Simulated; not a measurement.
Input (B2PLYP/def2-TZVPD):

Input:
```yaml
crystal:
  periodic: [false, false, false]
  atoms:
    - {symbol: C, position_ang: [-0.00304735, 0.42791482, -0.00613070]}
    - {symbol: C, position_ang: [1.20001360, -0.09023937, 0.00044276]}
    - {symbol: F, position_ang: [-1.17652991, -0.15679382, 0.00308106]}
    - {symbol: H, position_ang: [1.34031919, -1.16762619, 0.01578439]}
    - {symbol: H, position_ang: [2.06665249, 0.55271791, -0.00938634]}
basis:
  gaussian:
    orbitals: def2-TZVPD
hamiltonian:
  xc: {name: B2PLYP}
magnetization: {spin_polarized: true, initial_magnetization: 1}
correlation: {electrons: outside_noble_gas}
```

Output:

```
Functional definition: B2PLYP
integrals: 0.12 GiB planned
879 factors; integrals over basis functions are off by at most 1.1e-3 eV
mean field: 0.55 GiB planned
mean field evaluation 1: about -4811.0622 eV, gradient 2.6e1 eV
mean field evaluation 2: about -4811.0936 eV, gradient 2.6e1 eV
mean field evaluation 4: about -4814.0011 eV, gradient 3.7e0 eV
mean field evaluation 8: about -4814.0934 eV, gradient 3.3e-1 eV
mean field evaluation 16: about -4814.0988 eV, gradient 3.2e-3 eV
mean field -4814.09880952 eV, -176.9148681366 hartree, gradient 2.3e-6 eV, S^2 0.778523; 0 other end points of the search recorded, 0 dependent functions left out
3 core orbitals not correlated
reference -4814.09894685 eV, -176.9148731833 hartree; 9, 8 occupied and 120, 121 virtual orbitals, 879 factors
second order -17.58380212 eV of doubles, -0.00000000 eV of singles
Total energy: -4818.84657342 eV, -177.0893452418 hartree
```

It need not be the lowest isomer of its formula.
